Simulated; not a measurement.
Start from `N=C(F)CCl` and change one atom or group to get `CC(=N)CCl`.

PBE0-D4/def2-TZVP geometries, multiplicity 1. Each molecule was computed in one conformer, which needn't be the lowest.

| property | `N=C(F)CCl` |
| --- | --- |
| size of the dipole moment (PBE/def2-TZVPP) / D | 2.28 |
| size of the dipole moment (B3LYP/def2-TZVPP) / D | 2.38 |
| LUMO energy (PBE0/def2-TZVPP) / eV | -0.14 |
| LUMO energy (B3LYP/def2-TZVPP) / eV | -0.43 |
| HOMO energy (PBE0/def2-TZVPP) / eV | -8.83 |
| HOMO–LUMO gap (B3LYP/def2-TZVPP) / eV | 8.15 |

(1) Give the same properties after the change, and the shifts. (Estimate.)

## Answers

(1) The calculation gave: 
| property | `CC(=N)CCl` | shift |
| --- | --- | --- |
| size of the dipole moment (PBE/def2-TZVPP) / D | 2.25 | -0.03 |
| size of the dipole moment (B3LYP/def2-TZVPP) / D | 2.31 | -0.07 |
| LUMO energy (PBE0/def2-TZVPP) / eV | -0.55 | -0.41 |
| LUMO energy (B3LYP/def2-TZVPP) / eV | -0.80 | -0.37 |
| HOMO energy (PBE0/def2-TZVPP) / eV | -7.81 | 1.02 |
| HOMO–LUMO gap (B3LYP/def2-TZVPP) / eV | 6.77 | -1.38 |

With PBE0 the HOMO rises by 1.02 eV and the LUMO falls by 0.41 eV, so the gap narrows by about 1.43 eV. PBE moves the HOMO by 0.93 eV and ωB97M-V by 1.07 eV. Dipoles are sizes alone; their direction can turn.

B3LYP here is the variant with VWN-RPA as its local correlation; programs differ in this.

Positive LUMOs are unbound, so they and the gaps depend on the basis.

Wall-clock times of runs on species here (8 to 11 atoms): PBE0-D4/def2-TZVPP single point (2 runs), 3.8 to 3.9 s each on 2 to 4 threads; B97M-V/def2-TZVPP single point, 13 s on 2 threads; PBE0-D4/def2-TZVP relaxation (2 runs), 29 to 35 s each on 2 to 4 threads; PBE0-D4/def2-TZVP vibrational analysis, 2.4 min on 2 threads. The processor was Arm Neoverse V1. The hosts were shared with other jobs. The program was a development build.
